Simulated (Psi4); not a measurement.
# BPH6 (SMILES [BH3-][PH3+]) at PBE/def2-SVPD, part 2 of 2

Psi4 1.11. The steps go on from the part before.

## (3) The distorted shape: energy and gradient at PBE/def2-SVPD

Contents of job.dat:

```
memory 1.6 GB

molecule geom {
  0 1
  B     -0.706277    -0.080894    -0.795232
  P      0.283723    -0.489694     0.786468
  H     -1.843577     0.035006    -0.401332
  H     -0.517977    -1.038294    -1.509232
  H     -0.055500     1.254200    -1.309900
  H      0.268623     0.447606     1.837568
  H      1.672923    -0.688394     0.665868
  H     -0.060977    -1.653294     1.501368
  units angstrom
  symmetry c1
}

set basis def2-SVPD
set puream true
set e_convergence 1e-09
set d_convergence 1e-08
set scf_type pk
set dft_radial_points 99
set dft_spherical_points 590

e_tot, wfn = gradient('pbe', return_wfn=True)
oeprop(wfn, 'LOWDIN_CHARGES', 'MULLIKEN_CHARGES', 'DIPOLE')
print_variables()
```

The run is started by

```console
$ psi4 -i job.dat -o job.out -n 1
```

job.out:

```text
Psi4 1.11 release

gradient() will perform analytic gradient computation.

   => Loading Basis Set <=

    Name: DEF2-SVPD
    Role: ORBITAL
    Keyword: BASIS

         ---------------------------------------------------------
                                   SCF
                              RKS Reference
                        1 Threads,   1525 MiB Core
         ---------------------------------------------------------

  ==> Geometry <==

    Molecular point group: c1
    Full point group: C1

    Geometry (in Angstrom), charge = 0, multiplicity = 1:

       Center              X                  Y                   Z               Mass
    ------------   -----------------  -----------------  -----------------  -----------------
         B           -0.716097244201     0.287922854896    -1.136589323041    11.009305360000
         P            0.273902755799    -0.120877145104     0.445110676959    30.973761998420
         H           -1.853397244201     0.403822854896    -0.742689323041     1.007825032230
         H           -0.527797244201    -0.669477145104    -1.850589323041     1.007825032230
         H           -0.065320244201     1.623016854896    -1.651257323041     1.007825032230
         H            0.258802755799     0.816422854896     1.496210676959     1.007825032230
         H            1.663102755799    -0.319577145104     0.324510676959     1.007825032230
         H           -0.070797244201    -1.284477145104     1.160010676959     1.007825032230

  Running in c1 symmetry.

  Rotational constants: A =      1.72315  B =      0.35776  C =      0.35075 [cm^-1]
  Rotational constants: A =  51658.81687  B =  10725.37476  C =  10515.09303 [MHz]
  Nuclear repulsion =   58.646858938689455

  Charge       = 0
  Multiplicity = 1
  Electrons    = 26
  Nalpha       = 13
  Nbeta        = 13

  ==> Algorithm <==

  SCF Algorithm Type is PK.
  DIIS enabled.
  MOM disabled.
  Fractional occupation disabled.
  Guess Type is SAD.
  Energy threshold   = 1.00e-09
  Density threshold  = 1.00e-08
  Integral threshold = 1.00e-12

  ==> Primary Basis <==

  Basis Set: DEF2-SVPD
    Blend: DEF2-SVPD
    Number of shells: 42
    Number of basis functions: 92
    Number of Cartesian functions: 96
    Spherical Harmonics?: true
    Max angular momentum: 2

  ==> DFT Potential <==

   => LibXC <=

    Version 7.1.2

   => Composite Functional: PBE <=

    PBE GGA Exchange-Correlation Functional

    Deriv               =              1
    GGA                 =           TRUE
    Meta                =          FALSE

    Exchange Hybrid     =          FALSE
    MP2 Hybrid          =          FALSE

   => Exchange Functionals <=

    1.0000     XC_GGA_X_PBE

   => Correlation Functionals <=

    1.0000     XC_GGA_C_PBE

   => LibXC Density Thresholds  <==

    XC_GGA_C_PBE:  1.00E-12
    XC_GGA_X_PBE:  1.00E-15

   => Molecular Quadrature <=

    Radial Scheme          =       TREUTLER
    Pruning Scheme         =           NONE
    Nuclear Scheme         =       TREUTLER

    Blocking Scheme        =         OCTREE
    BS radius alpha        =              1
    Pruning alpha          =              1
    Radial Points          =             99
    Spherical Points       =            590
    Total Points           =         447683
    Total Blocks           =           3225
    Max Points             =            256
    Max Functions          =             92
    Weights Tolerance      =       1.00E-15

  ==> Integral Setup <==

  Using in-core PK algorithm.
   Calculation information:
      Number of atoms:                   8
      Number of AO shells:              42
      Number of primitives:             70
      Number of atomic orbitals:        96
      Number of basis functions:        92

      Integral cutoff                 1.00e-12
      Number of threads:                 1

  Performing in-core PK
  Using 18305562 doubles for integral storage.
  We computed 406761 shell quartets total.
  Whereas there are 408156 unique shell quartets.

  ==> DiskJK: Disk-Based J/K Matrices <==

    J tasked:                  Yes
    K tasked:                   No
    wK tasked:                  No
    Memory [MiB]:              546
    Schwarz Cutoff:          1E-12

  Cached 50.0% of DFT collocation blocks in 0.537 [GiB].

  Minimum eigenvalue in the overlap matrix is 3.2913430599E-04.
  Reciprocal condition number of the overlap matrix is 4.0256134112E-05.
    Using symmetric orthogonalization.

  ==> Pre-Iterations <==

  SCF Guess: Superposition of Atomic Densities via on-the-fly atomic UHF (no occupation information).

   -------------------------
    Irrep   Nso     Nmo
   -------------------------
     A         92      92
   -------------------------
    Total      92      92
   -------------------------

  ==> Iterations <==

                        Total Energy        Delta E     RMS |[F,P]|

   @RKS iter SAD:  -369.06584188534777   -3.69066e+02   0.00000e+00
   @RKS iter   1:  -369.16291963327609   -9.70777e-02   6.16227e-03 ADIIS/DIIS
   @RKS iter   2:  -368.83936115866089    3.23558e-01   8.44497e-03 ADIIS/DIIS
   @RKS iter   3:  -369.40640959983415   -5.67048e-01   7.34514e-04 ADIIS/DIIS
   @RKS iter   4:  -369.40998957501205   -3.57998e-03   2.85923e-04 ADIIS/DIIS
   @RKS iter   5:  -369.41057775733265   -5.88182e-04   6.19306e-05 DIIS
   @RKS iter   6:  -369.41060198161512   -2.42243e-05   1.50066e-05 DIIS
   @RKS iter   7:  -369.41060340121714   -1.41960e-06   2.72627e-06 DIIS
   @RKS iter   8:  -369.41060345815657   -5.69394e-08   5.01696e-07 DIIS
   @RKS iter   9:  -369.41060345962694   -1.47037e-09   1.57852e-07 DIIS
   @RKS iter  10:  -369.41060345980304   -1.76101e-10   3.99858e-08 DIIS
   @RKS iter  11:  -369.41060345981623   -1.31877e-11   4.76976e-09 DIIS
  Energy and wave function converged.

  ==> Post-Iterations <==

   Electrons on quadrature grid:
      Ntotal   =   26.0000003705 ; deviation = 3.705e-07

    Orbital Energies [Eh]
    ---------------------

    Doubly Occupied:

       1A    -76.364347     2A     -6.485069     3A     -6.372946
       4A     -4.594786     5A     -4.594773     6A     -4.591008
       7A     -0.646650     8A     -0.447884     9A     -0.400865
      10A     -0.400395    11A     -0.289601    12A     -0.274292
      13A     -0.242000

    Virtual:

      14A     -0.026014    15A     -0.021163    16A     -0.018446
      17A      0.002340    18A      0.033663    19A      0.053095
      20A      0.063233    21A      0.091442    22A      0.098996
      23A      0.099542    24A      0.125068    25A      0.130220
      26A      0.140599    27A      0.141605    28A      0.158934
      29A      0.198713    30A      0.241133    31A      0.242550
      32A      0.247243    33A      0.249772    34A      0.250656
      35A      0.266565    36A      0.284647    37A      0.291183
      38A      0.298117    39A      0.312583    40A      0.325070
      41A      0.331648    42A      0.333352    43A      0.368389
      44A      0.378530    45A      0.395820    46A      0.411145
      47A      0.435861    48A      0.461336    49A      0.466158
      50A      0.471444    51A      0.472492    52A      0.563887
      53A      0.595911    54A      0.609373    55A      0.647341
      56A      0.650643    57A      0.665618    58A      0.738732
      59A      0.742935    60A      0.752937    61A      0.822564
      62A      0.861521    63A      0.889198    64A      0.957983
      65A      0.960795    66A      1.015437    67A      1.019585
      68A      1.038745    69A      1.088742    70A      1.190760
      71A      1.209156    72A      1.268729    73A      1.458697
      74A      1.491049    75A      1.564354    76A      1.574578
      77A      1.586969    78A      1.608637    79A      1.707371
      80A      1.711208    81A      1.733591    82A      1.799834
      83A      1.854517    84A      1.857926    85A      2.024434
      86A      2.051658    87A      2.096780    88A      2.156140
      89A      2.206976    90A      2.249547    91A      2.544081
      92A      2.560114

    Final Occupation by Irrep:
              A
    DOCC [    13 ]
    NA   [    13 ]
    NB   [    13 ]

  @RKS Final Energy:  -369.41060345981623

   => Energetics <=

    Nuclear Repulsion Energy =             58.6468589386894550
    One-Electron Energy =                -623.9935070354268873
    Two-Electron Energy =                 225.1204679501106511
    DFT Exchange-Correlation Energy =     -29.1844233131894377
    Empirical Dispersion Energy =           0.0000000000000000
    VV10 Nonlocal Energy =                  0.0000000000000000
    Total Energy =                       -369.4106034598162296

Computation Completed

Properties will be evaluated at   0.000000,   0.000000,   0.000000 [a0]

Properties computed using the SCF density matrix

 Multipole Moments:

 ------------------------------------------------------------------------------------
     Multipole            Electronic (a.u.)      Nuclear  (a.u.)        Total (a.u.)
 ------------------------------------------------------------------------------------

 L = 1.  Multiply by 2.5417464519 to convert [e a0] to [Debye]
 Dipole X            :          0.8494380           -0.1272756            0.7221624
 Dipole Y            :         -0.8864023            0.3707420           -0.5156603
 Dipole Z            :          1.8749779           -0.5103969            1.3645810
 Magnitude           :                                                    1.6277301

 ------------------------------------------------------------------------------------

	total time  =         27 seconds =       0.45 minutes

         ------------------------------------------------------------
                                   SCF GRAD
         ------------------------------------------------------------

  ==> Geometry <==

    Molecular point group: c1
    Full point group: C1

    Geometry (in Angstrom), charge = 0, multiplicity = 1:

       Center              X                  Y                   Z               Mass
    ------------   -----------------  -----------------  -----------------  -----------------
         B           -0.716097244201     0.287922854896    -1.136589323041    11.009305360000
         P            0.273902755799    -0.120877145104     0.445110676959    30.973761998420
         H           -1.853397244201     0.403822854896    -0.742689323041     1.007825032230
         H           -0.527797244201    -0.669477145104    -1.850589323041     1.007825032230
         H           -0.065320244201     1.623016854896    -1.651257323041     1.007825032230
         H            0.258802755799     0.816422854896     1.496210676959     1.007825032230
         H            1.663102755799    -0.319577145104     0.324510676959     1.007825032230
         H           -0.070797244201    -1.284477145104     1.160010676959     1.007825032230

  Nuclear repulsion =   58.646858938689455

  ==> Basis Set <==

  Basis Set: DEF2-SVPD
    Blend: DEF2-SVPD
    Number of shells: 42
    Number of basis functions: 92
    Number of Cartesian functions: 96
    Spherical Harmonics?: true
    Max angular momentum: 2

  ==> DirectJKGrad: Integral-Direct SCF Gradients <==

    Gradient:                    1
    J tasked:                  Yes
    K tasked:                   No
    wK tasked:                  No
    Integrals threads:           1
    Schwarz Cutoff:          1E-12

  ==> DFT Potential <==

   => LibXC <=

    Version 7.1.2

   => Composite Functional: PBE <=

    PBE GGA Exchange-Correlation Functional

    Deriv               =              1
    GGA                 =           TRUE
    Meta                =          FALSE

    Exchange Hybrid     =          FALSE
    MP2 Hybrid          =          FALSE

   => Exchange Functionals <=

    1.0000     XC_GGA_X_PBE

   => Correlation Functionals <=

    1.0000     XC_GGA_C_PBE

   => LibXC Density Thresholds  <==

    XC_GGA_C_PBE:  1.00E-12
    XC_GGA_X_PBE:  1.00E-15

   => Molecular Quadrature <=

    Radial Scheme          =       TREUTLER
    Pruning Scheme         =           NONE
    Nuclear Scheme         =       TREUTLER

    Blocking Scheme        =         OCTREE
    BS radius alpha        =              1
    Pruning alpha          =              1
    Radial Points          =             99
    Spherical Points       =            590
    Total Points           =         447683
    Total Blocks           =           3225
    Max Points             =            256
    Max Functions          =             92
    Weights Tolerance      =       1.00E-15

  -Total Gradient:
     Atom            X                  Y                   Z
    ------   -----------------  -----------------  -----------------
       1       -0.024211684037    -0.048473113742     0.017956147350
       2        0.001383819677    -0.006812860571     0.008330911016
       3        0.005480989521    -0.003840417622    -0.000211650405
       4       -0.001976885200     0.002210941693     0.006019629220
       5        0.024664706845     0.052851946927    -0.021691296757
       6        0.000190830815    -0.005258425866    -0.006411159014
       7       -0.008095026271     0.001474723686     0.000546499637
       8        0.002563082197     0.007846908574    -0.004538994576

	total time  =          9 seconds =       0.15 minutes

Properties will be evaluated at   0.000000,   0.000000,   0.000000 [a0]
OEProp: No title given, name of density matrix used for the following properties is 'SCF density'

 Multipole Moments:

 ------------------------------------------------------------------------------------
     Multipole            Electronic (a.u.)      Nuclear  (a.u.)        Total (a.u.)
 ------------------------------------------------------------------------------------

 L = 1.  Multiply by 2.5417464519 to convert [e a0] to [Debye]
 Dipole X            :          0.8494380           -0.1272756            0.7221624
 Dipole Y            :         -0.8864023            0.3707420           -0.5156603
 Dipole Z            :          1.8749779           -0.5103969            1.3645810
 Magnitude           :                                                    1.6277301

 ------------------------------------------------------------------------------------
  Mulliken Charges: (a.u.)
   Center  Symbol    Alpha    Beta     Spin     Total
       1     B     3.08723  3.08723  0.00000 -1.17446
       2     P     7.78051  7.78051  0.00000 -0.56101
       3     H     0.32587  0.32587  0.00000  0.34825
       4     H     0.32581  0.32581  0.00000  0.34837
       5     H     0.42473  0.42473  0.00000  0.15054
       6     H     0.35184  0.35184  0.00000  0.29631
       7     H     0.35181  0.35181  0.00000  0.29637
       8     H     0.35218  0.35218  0.00000  0.29563

   Total alpha = 13.00000, Total beta = 13.00000, Total charge =  0.00000

  Lowdin Charges: (a.u.)
   Center  Symbol    Alpha    Beta     Spin     Total
       1     B     2.68320  2.68320  0.00000 -0.36640
       2     P     7.09695  7.09695  0.00000  0.80609
       3     H     0.54944  0.54944  0.00000 -0.09888
       4     H     0.54946  0.54946  0.00000 -0.09891
       5     H     0.49063  0.49063  0.00000  0.01874
       6     H     0.54321  0.54321  0.00000 -0.08643
       7     H     0.54319  0.54319  0.00000 -0.08639
       8     H     0.54391  0.54391  0.00000 -0.08783

  Total alpha = 13.00000, Total beta = 13.00000, Total charge =  0.00000

  Variable Map:
  ----------------------------------------------------------------------------
  "CURRENT ENERGY"              =>    -369.410603459816
  "CURRENT REFERENCE ENERGY"    =>    -369.410603459816
  "DD SOLVATION ENERGY"         =>       0.000000000000
  "DFT FUNCTIONAL TOTAL ENERGY" =>    -369.410603459816
  "DFT TOTAL ENERGY"            =>    -369.410603459816
  "DFT VV10 ENERGY"             =>       0.000000000000
  "DFT XC ENERGY"               =>     -29.184423313189
  "GRID ELECTRONS ALPHA"        =>      13.000000185231
  "GRID ELECTRONS BETA"         =>      13.000000185231
  "GRID ELECTRONS TOTAL"        =>      26.000000370463
  "NUCLEAR REPULSION ENERGY"    =>      58.646858938689
  "ONE-ELECTRON ENERGY"         =>    -623.993507035427
  "PCM POLARIZATION ENERGY"     =>       0.000000000000
  "PE ENERGY"                   =>       0.000000000000
  "SCF ITERATION ENERGY"        =>    -369.410603459816
  "SCF ITERATIONS"              =>      11.000000000000
  "SCF TOTAL ENERGY"            =>    -369.410603459816
  "TWO-ELECTRON ENERGY"         =>     225.120467950111
  "XC GRID RADIAL POINTS"       =>      99.000000000000
  "XC GRID SPHERICAL POINTS"    =>     590.000000000000
  "XC GRID TOTAL POINTS"        =>  447683.000000000000

  Array Variable Map:
  ----------------------------------------------------------------------------
  "CURRENT DIPOLE"              =>       0.722162405545 ... 1.364581002857 1 by 3
  "CURRENT GRADIENT"            =>      -0.024211684037 ... -0.004538994576 8 by 3
  "DFT TOTAL GRADIENT"          =>      -0.024211684037 ... -0.004538994576 8 by 3
  "DIPOLE"                      =>       0.722162405545 ... 1.364581002857 1 by 3
  "SCF DIPOLE"                  =>       0.722162405545 ... 1.364581002857 1 by 3
  "SCF TOTAL ENERGIES"          =>    -369.065841885348 ... -369.410603459816 1 by 12
  "SCF TOTAL GRADIENT"          =>      -0.024211684037 ... -0.004538994576 8 by 3

    Psi4 run time: 0:00:36.67
```

Run time: 38 s. Hardware: 1 thread of Intel Xeon Platinum 8259CL at 2.50GHz (Skylake/Cascade Lake), shared host; peak memory 0.92 GiB.

## (4) Outcome

This closing draws on all 2 parts.

Level: PBE/def2-SVPD.

```
                                                         quantity          value
                                        first shape: total energy  -369.43736 Eh
                                       first shape: dipole moment         3.91 D
                                         first shape: HOMO energy       -7.26 eV
                                         first shape: LUMO energy       -0.61 eV
                                       first shape: HOMO–LUMO gap        6.65 eV
                                    distorted shape: total energy  -369.41060 Eh
                                   distorted shape: dipole moment         4.14 D
                                     distorted shape: HOMO energy       -6.59 eV
                                     distorted shape: LUMO energy       -0.71 eV
                                   distorted shape: HOMO–LUMO gap        5.88 eV
                        distorted shape: largest force on an atom     3.200 eV/Å
energy change with the B1–H5 bond stretched from 1.209 to 1.572 Å       0.728 eV
```

What this shows: With the B1–H5 bond stretched from 1.209 to 1.572 Å the energy rises by 0.73 eV (70.3 kJ/mol). The first shape isn't relaxed at this level, so the change isn't measured from a minimum. Mulliken charges (first shape) run from -1.41 on B1 to +0.36 on H4; in a basis this large or diffuse they mean little.
